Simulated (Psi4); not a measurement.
The aim was a calculation of CHO, charge -1, singlet, at the geometry of the source list (a gas-phase anion, which may not be bound at this level) with CCSD/def2-SVP run with Psi4.

The Psi4 input:
```
memory 2 GB

molecule mol {
-1 1
  O     0.000000    0.311463    1.009260
  C     0.000000    0.311463   -0.210855
  H     0.000000   -0.622927   -0.798405
units bohr
}

set basis def2-svp
set reference rhf

energy('ccsd')
print_variables()
```

It wrote (shortened):

```
   => Loading Basis Set <=

    Name: DEF2-SVP
    Role: ORBITAL
    Keyword: BASIS

         ---------------------------------------------------------
                                   SCF
               by Justin Turney, Rob Parrish, Andy Simmonett
                          and Daniel G. A. Smith
                              RHF Reference
         ---------------------------------------------------------

  ==> Geometry <==

    Molecular point group: cs
    Full point group: Cs

    Geometry (in Bohr), charge = -1, multiplicity = 1:

       Center              X                  Y                   Z               Mass
    ------------   -----------------  -----------------  -----------------  -----------------
         O           -0.032469402655    -0.567642582547     0.000000000000    15.994914619570
         C           -0.032469402655     0.652472417453     0.000000000000    12.000000000000
         H            0.901920597345     1.240022417453     0.000000000000     1.007825032230

  Running in cs symmetry.

  Rotational constants: A =     82.88123  B =      5.04388  C =      4.75454 [cm^-1]
  Rotational constants: A = 2484716.88712  B = 151211.83031  C = 142537.46158 [MHz]
  Nuclear repulsion =   48.707923479458714

  Charge       = -1
  Multiplicity = 1
  Electrons    = 16
  Nalpha       = 8
  Nbeta        = 8

  ==> Algorithm <==

  SCF Algorithm Type is PK.
  DIIS enabled.
  MOM disabled.
  Fractional occupation disabled.
  Guess Type is SAD.
  Energy threshold   = 1.00e-08
  Density threshold  = 1.00e-08
  Integral threshold = 1.00e-12

  ==> Primary Basis <==

  Basis Set: DEF2-SVP
    Blend: DEF2-SVP
    Number of shells: 15
    Number of basis functions: 33
    Number of Cartesian functions: 35
    Spherical Harmonics?: true
    Max angular momentum: 2

  ==> Integral Setup <==

  Using in-core PK algorithm.
   Calculation information:
      Number of atoms:                   3
      Number of AO shells:              15
      Number of primitives:             29
      Number of atomic orbitals:        35
      Number of basis functions:        33

      Integral cutoff                 1.00e-12
      Number of threads:                 1

  Performing in-core PK
  Using 315282 doubles for integral storage.
  We computed 7260 shell quartets total.
  Whereas there are 7260 unique shell quartets.

  ==> DiskJK: Disk-Based J/K Matrices <==

    J tasked:                  Yes
    K tasked:                  Yes
[...]
  @RHF Final Energy:  -110.03505846443275
    Total Energy =                       -110.0350584644327512
[...]
    14        -0.304179045113016    2.587e-06    0.065508    0.261290    0.261290    0.665859
    15        -0.304179005510871    9.232e-07    0.065508    0.261289    0.261289    0.665856
    16        -0.304179008844244    3.165e-07    0.065508    0.261290    0.261290    0.665857
    17        -0.304179005218861    1.189e-07    0.065508    0.261289    0.261289    0.665857
    18        -0.304179005892599    4.183e-08    0.065508    0.261289    0.261289    0.665857

    Iterations converged.

    Largest TIA Amplitudes:
              6   0        -0.2565422822
              6   1         0.0394446096
              6   3         0.0195467213
              3   0        -0.0135164874
              6   2        -0.0101085172
              6   7        -0.0085794178
              5   3         0.0084564180
              6   4         0.0077441768
              5   2         0.0071770606
              4   1        -0.0066531988

    Largest TIjAb Amplitudes:
      6   6   0   0        -0.6412523356
      6   6   0   1         0.1002642257
      6   6   1   0         0.1002642257
      7   7  18  18        -0.0260379829
      7   7  19  19        -0.0245893447
      6   6   0   2        -0.0214909266
      6   6   2   0        -0.0214909266
      5   6   0   2         0.0196585582
      6   5   2   0         0.0196585582
      7   7  17  19        -0.0188008800

    SCF energy       (wfn)                    = -110.035058464432751
    Reference energy (file100)                = -110.035058464432581

    Opposite-spin MP2 correlation energy      =   -0.197167201900462
    Same-spin MP2 correlation energy          =   -0.070798725525674
    Singles MP2 correlation energy            =   -0.000000000000000
    MP2 correlation energy                    =   -0.267965927426136
      * MP2 total energy                      = -110.303024391858713

    Opposite-spin CCSD correlation energy     =   -0.238035092156402
    Same-spin CCSD correlation energy         =   -0.066143913736197
    Singles CCSD correlation energy           =    0.000000000000000
    CCSD correlation energy                   =   -0.304179005892599
      * CCSD total energy                     = -110.339237470325173

  Variable Map:
  ----------------------------------------------------------------------------
[...]
  Array Variable Map:
  ----------------------------------------------------------------------------
[...]
[...]
```

Question: Find the mistake and give the fix.

Answer: Units bohr was typed over coordinates in ångström. The run ends without an error, but with the wrong result: -110.33924 Eh against -113.42480 Eh for the correct input (3.09 Eh). Signs: nuclear repulsion 48.71 Eh in place of 25.78 Eh. Mend: drop the line.
```diff
-units bohr
 }
```
